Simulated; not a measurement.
System: C2H4N (charge 0, doublet). SMILES: [CH]1CN1
Coordinates optimised at B3LYP-D3(BJ)/def2-TZVP:
```
C
H 1 1.0833
H 1 1.0868 2 114.94
C 1 1.4618 2 120.74 3 -154.50
H 4 1.0822 1 130.72 2 143.09
N 4 1.3905 5 126.76 1 -83.72
H 6 1.0168 4 117.12 5 15.52
```
Charge 0, spin multiplicity 2.

Property: size of the dipole moment, in D. Conventions: no spin-orbit coupling; UHF or UKS for open shells; LANL2DZ all-electron up to Ne; six Cartesian d functions in 6-31G* and its kin unless marked 5d; 6-311+G** with 5d; non-relativistic; no dispersion term unless named. Ab initio and DFT rows: single points at B3LYP-D3(BJ) geometries.

```json
[
 {"level": "PBE/STO-3G", "program": "unnamed code", "size of the dipole moment (D)": "1.92"},
 {"level": "PBE/3-21G", "program": "unnamed code", "size of the dipole moment (D)": "2.30"},
 {"level": "PBE/LANL2DZ", "program": "unnamed code", "size of the dipole moment (D)": "2.59"},
 {"level": "PBE/6-31G*", "program": "unnamed code", "size of the dipole moment (D)": "2.03"},
 {"level": "PBE/def2-SVP", "program": "unnamed code", "size of the dipole moment (D)": "1.99"},
 {"level": "PBE/6-311+G**", "program": "unnamed code", "size of the dipole moment (D)": "2.13"}
]
```

No value to compare with is used here. The 6 habitual levels span 1.92 (PBE/STO-3G) to 2.59 D (PBE/LANL2DZ).

The sets are all those run for this method; runs whose electronic state is in doubt are left out.
